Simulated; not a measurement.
Reactions of C4H6F2 (`CC=CC(F)F`).

Program: an electronic-structure code. Geometries: PBE0-D4/def2-TZVP. ΔE: electronic, gas phase. CCSD(T)/CBS is the MP2 limit (def2-TZVPP, def2-QZVPP) plus CCSD(T) − MP2 in def2-TZVPP, frozen cores. This one scheme is used for every species. Double bonds are as drawn, so ΔE can hold a change between cis and trans. Functionals use def2-TZVPP. Each species was taken in one conformer, which may not be the lowest.

```csv
reaction,r2SCAN-D4 (kcal/mol),PBE0-D4 (kcal/mol)
`C/C=C/C(F)F` + H₂ → `C=CC(F)F` + CH₄,-12.6,-12.6
`C/C=C/C(F)F` + H–F → `F/C=C/C(F)F` + CH₄,7.0,9.1
`C/C=C/C(F)F` + H₂S → `C/C=C/S` + `FCF`,6.0,5.5
`C/C=C/C(F)F` + H₂ → `C/C=C/CF` + H–F,-11.6,-14.2
```

Q: Give the CCSD(T)/CBS values in the same order. (Best estimate.)

A: The calculation gave: -13.1, 11.6, 6.5, -15.8 kcal/mol.

Largest T1 diagnostic: 0.012, for `F/C=C/C(F)F`.

Wall-clock times of runs on species here: PBE0-D4/def2-TZVP vibrational analysis (10 runs), 0.15 s to 2.9 min each. They ran on 2 to 4 threads of Arm Neoverse V1 or Arm Neoverse V2 (where recorded). Some shared hosts; development build.
